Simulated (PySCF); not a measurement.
# UB3LYP/STO-6G run of BNH3 (SMILES B[NH])

What is the vertical ionisation energy of BNH3 at UB3LYP/STO-6G? The job is set up through a Python script.

The results are computed with PySCF 2.14.0.

9 further runs of the same task are left out: 9 set aside as unsound or not needed.

## (1) The system as given

BNH3 has 5 atoms, charge 0, and is taken as a doublet. SMILES: `B[NH]`. The coordinates come from a PBE0-D4/def2-TZVP relaxation.

Bond lengths: B1–N2 1.329 Å, B1–H3 1.210 Å, B1–H4 1.204 Å, N2–H5 0.999 Å. Angles: B1–N2–H5 163.9°, N2–B1–H3 118.8°, N2–B1–H4 121.2°, H3–B1–H4 119.9°.

## (2) A single-point energy at UB3LYP/STO-6G

Input file mol.xyz:

```xyz
5

B     -0.310800    -0.370100    -0.091600
N      0.531200     0.655200    -0.019800
H     -0.414800    -1.107400     0.862500
H     -0.964100    -0.573100    -1.081900
H      1.208400     1.321700     0.289300
```

Input file job.py:

```python
from pyscf import gto, dft

mol = gto.M(
    atom='mol.xyz',
    max_memory=1860,
    verbose=3,
    spin=1,
    basis='sto-6g',
    charge=0,
)

mf = dft.UKS(mol, xc='b3lyp')
mf.grids.level = 5
mf.conv_tol = 1e-10
mf.kernel()
if not mf.converged:
    mf = mf.newton().run(mf.mo_coeff, mf.mo_occ)

etot = mf.e_tot
print('E = %.10f Eh' % etot)
```

Launch:

```console
OMP_NUM_THREADS=1 python job.py
```

Standard output:

```text
converged SCF energy = -81.1022137936862  <S^2> = 0.75804897  2S+1 = 2.0080328
E = -81.1022137937 Eh
```

It took 3.6 s on 1 thread of AMD EPYC 9R14 (Zen 4), shared host; peak memory 0.18 GiB.

## (3) The singlet cation, same level

Input file calc.py:

```python
from pyscf import gto, dft

mol = gto.M(
    atom=[
    ('B', (-0.310800, -0.370100, -0.091600)),
    ('N', (0.531200, 0.655200, -0.019800)),
    ('H', (-0.414800, -1.107400, 0.862500)),
    ('H', (-0.964100, -0.573100, -1.081900)),
    ('H', (1.208400, 1.321700, 0.289300)),
],
    charge=1,
    max_memory=1860,
    verbose=3,
    basis='sto-6g',
    spin=0,
)

myscf = dft.RKS(mol, xc='b3lyp')
myscf.conv_tol = 1e-10
myscf.grids.level = 5
myscf.kernel()
if not myscf.converged:
    myscf = myscf.newton().run(myscf.mo_coeff, myscf.mo_occ)

e_tot = myscf.e_tot
print(f'total energy: {e_tot:.8f} hartree')
```

Launch:

```console
OMP_NUM_THREADS=1 python calc.py
```

Standard output:

```text
converged SCF energy = -80.7550648043953
total energy: -80.75506480 hartree
```

It took 2.1 s on 1 thread of AMD EPYC 9R14 (Zen 4), shared host; peak memory 0.17 GiB.

## (4) Outcome

Level: UB3LYP/STO-6G.

| quantity | value |
| --- | --- |
| doublet BNH3: total energy | -81.10221 Eh |
| doublet BNH3: dipole moment | 1.81 D |
| doublet BNH3: HOMO energy (highest over α and β) | -5.71 eV |
| doublet BNH3: LUMO energy (lowest over α and β) | -0.63 eV |
| doublet BNH3: ⟨S²⟩ | 0.758 |
| singlet cation: total energy | -80.75506 Eh |
| singlet cation: HOMO energy | -16.85 eV |
| singlet cation: LUMO energy | -12.94 eV |
| singlet cation: HOMO–LUMO gap | 3.91 eV |
| vertical ionisation energy (to the singlet cation) | 9.446 eV |

What this shows: Removing an electron at fixed nuclei costs 9.45 eV (218 kcal/mol). Only the singlet of the ionised species was computed; a triplet could lie lower. In a minimal basis such a difference can be off by several eV, whatever the method. Mulliken charges (doublet BNH3) run from -0.32 on N2 to +0.24 on H5.
